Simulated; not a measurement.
A run for the program: U-CCSD(T)/aug-cc-pV(T+d)Z on LiCl, a point of a bond scan (R = 3.529 Å). Files ending in .json are basis or fitting sets from the Basis Set Exchange.

Input:
```yaml
crystal:
  periodic: [false, false, false]
  atoms:
    - {symbol: Li, position_ang: [-0.00000000, -0.00000000, -1.71432359]}
    - {symbol: Cl, position_ang: [0.00000000, 0.00000000, 1.81516615]}
basis:
  gaussian:
    orbitals: aug-cc-pV_T+d_Z.json
correlation: {method: ccsd_t, electrons: outside_noble_gas}
scf: {omitted_lower_state_checks: [cluster_reference]}
magnetization: {spin_polarized: true, initial_magnetization: 0}
```

### Question
What total energy does the run end on?

### Answer
-467.2048 hartree (reference determinant -466.9695, T1 diagnostic 0.012).
